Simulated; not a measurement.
Consider the substitution at a C–C bond: `CC(O)O` + H–F → `OC(O)F` + CH₄.

Calculated with an electronic-structure code (gas phase, PBE0-D4/def2-TZVP geometries, no zero-point term in ΔE). CCSD(T)/CBS is the MP2 limit (def2-TZVPP, def2-QZVPP) plus CCSD(T) − MP2 in def2-TZVPP, frozen cores. This one scheme is used for every species. DFT in def2-TZVPP. Each species was taken in one conformer, which may not be the lowest.

```csv
level,ΔE (kJ/mol),difference from CCSD(T)/CBS
CAM-B3LYP-D4,-14.5,-18.2
r2SCANh,-15.9,-19.6
BHLYP,-17.1,-20.8
CAM-B3LYP,-17.3,-21.0
RPA@PBE/def2-TZVPP,-4.4,-8.1
MP2/def2-SVP,-16.9,-20.6
CCSD/def2-SVP,-21.2,-24.9
CCSD(T)/def2-TZVPP,-3.2,-6.9
HF/def2-QZVPP,-23.6,-27.3
SCS-MP2/def2-QZVPP,2.5,-1.2
CCSD(T)/CBS,3.7,0
```

Q: What do rigid-rotor, harmonic-oscillator terms from PBE0-D4/def2-TZVP frequencies (298.15 K, 1 bar) make of the CCSD(T)/CBS value? (An estimate is asked.)

A: Computed: ΔZPE = -0.7 kJ/mol, ΔH = +2.5 kJ/mol, ΔS = 3 J/(mol·K), ΔG = +1.8 kJ/mol.

Largest T1 diagnostic among the species: 0.011.

At CCSD(T), def2-SVP lies −24.8 kJ/mol from the extrapolated value and def2-TZVPP −6.9 kJ/mol. Leaving LDA and LC-ωPBE aside and taking each functional with its dispersion term where it has one, the values, not all of them listed here, spread over 13.7 kJ/mol, from B97M-V to PBE-QIDH. The D4 term adds +5.2 kJ/mol with B3LYP and +2.8 kJ/mol with PBE0; it sums over pairs of atoms, weighted by their polarisabilities, and B3LYP, whose exchange is more repulsive, gets the larger term.

B3LYP here is the variant with VWN-RPA as its local correlation; programs differ in this.

CCSD(T)/CBS has its own doubt, a few kJ/mol and more with outer-core shells, so smaller differences from it don't rank the levels.

Wall times of runs on species here (2 to 10 atoms): CCSD(T)/def2-SVP single point (4 runs), 0.15 to 4.1 s each; CAM-B3LYP-D4/def2-TZVPP single point (4 runs), 0.2 to 3.6 s each; LC-wPBE/def2-TZVPP single point (2 runs), 1.8 to 2.7 s each; B97M-V/def2-TZVPP single point (4 runs), 0.45 to 10 s each; MP2/def2-QZVPP single point (2 runs), 12 to 23 s each; PBE0-D4/def2-TZVP vibrational analysis (4 runs), 1.2 s to 2 min each. They ran on 2 threads of Arm Neoverse V1 (where recorded). Some hosts were shared with other jobs. The program was a development build.
